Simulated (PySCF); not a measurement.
Species: C6H9 (doublet state).
Bonds: C1–C2, C2–C3, C3–C4, C4–C5, C4–C6, C2–C5, C2–C6. Hydrogens: H7, H8, H9 on C1; H10, H11 on C3; H12, H13 on C5; H14, H15 on C6.

The species is `CC12C[C](C1)C2` [radical].

Method: UKS B3LYP, pcH-1 on C H, non-relativistic, mean-field spin-orbit, GIAO (PySCF). Geometry: GFN2-xTB; no solvent, vibrations or thermal averaging. Couplings are sensitive to structure, and on GFN2-xTB geometries they can be far from those on DFT ones. The SCF solution wasn't tested for stability.

(1) Match the computed a_iso(13C) values +328.3, +100.9, +75.2, +9.4 MHz (means over equivalent nuclei) with the sites C1; C2; C3/C5/C6; C4.

Results:

(1) 
```json
{"site": "C1", "a_iso (MHz)": "+100.9", "ρ(0) (bohr⁻³)": "+0.0897", "position": "3 bonds from C4", "distance from C4 (Å)": "3.29", "spin population": "+0.07", "largest |T| (MHz)": "15.0"}
{"site": "C2", "a_iso (MHz)": "+75.2", "ρ(0) (bohr⁻³)": "+0.0669", "position": "2 bonds from C4", "distance from C4 (Å)": "1.78", "spin population": "+0.02", "largest |T| (MHz)": "5.9"}
{"site": "C3/C5/C6", "a_iso (MHz)": "+9.4", "ρ(0) (bohr⁻³)": "+0.0084", "position": "1 bond from C4", "distance from C4 (Å)": "1.53", "spin population": "+0.04", "largest |T| (MHz)": "16.2"}
{"site": "C4", "a_iso (MHz)": "+328.3", "ρ(0) (bohr⁻³)": "+0.2920", "position": "largest spin population", "distance from C4 (Å)": "0.00", "spin population": "+0.79", "largest |T| (MHz)": "128.4"}
```

ρ(0) is the spin density at the nucleus and T the dipolar tensor; entries for several nuclei are means. The largest Mulliken spin populations are on C4 (+0.79) and C1 (+0.07). C4 is the only atom above +0.15. The angles at C4 add up to 270.3°, so it is pyramidal.

Run time: the PySCF run behind this (15 atoms in its input) needed 40 s of wall time on one thread of Arm Neoverse V2, with a peak memory of 1 GiB. The host was shared with other jobs.
